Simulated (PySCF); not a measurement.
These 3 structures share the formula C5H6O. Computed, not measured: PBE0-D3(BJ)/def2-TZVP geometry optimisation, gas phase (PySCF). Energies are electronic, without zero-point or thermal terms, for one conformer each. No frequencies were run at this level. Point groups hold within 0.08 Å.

Problem. Order them by energy at this level, lowest first, and give relative energies in kcal/mol.
A. `[CH2:1]=[CH:2][C:3](=[O:4])[CH:5]=[CH2:6]` with C1–C2–C3–O4 0°, C2–C3–C5–C6 180°
B. 3-methylfuran, `CC1=COC=C1`
C. `[CH2:1]=[C:2]=[CH:3][C:4]([CH3:5])=[O:6]` with C2–C3–C4–C5 0°

Solution. B (0.0), A (21.6), C (25.6).

As drawn, the lowest has an aromatic ring, which the highest lacks; the highest has a C=O bond, cumulated double bonds and a C=C bond outside aromatic rings, which the lowest lacks.

| SMILES | E (Eh) | E rel (kcal/mol) | dipole (D) | point group | A, B, C (MHz) |
| --- | --- | --- | --- | --- | --- |
| Cc1ccoc1 | -269.13635 | 0.0 | 0.90 | Cs | 9015, 3406, 2510 |
| C=CC(=O)C=C | -269.10198 | 21.6 | 2.49 | C2v | 10445, 2298, 1883 |
| C=C=CC(C)=O | -269.09561 | 25.6 | 3.62 | Cs | 8554, 2238, 1816 |

Cost: 3 timed runs behind this (PBE0-D3(BJ)/def2-TZVP geometry optimisation; inputs of 12 atoms) needed 2.5 to 8.7 min of wall time each, on 1 to 2 threads of Arm Neoverse V2 or Intel Xeon at 2.5 GHz. The hosts were shared with other jobs, which can slow a run.
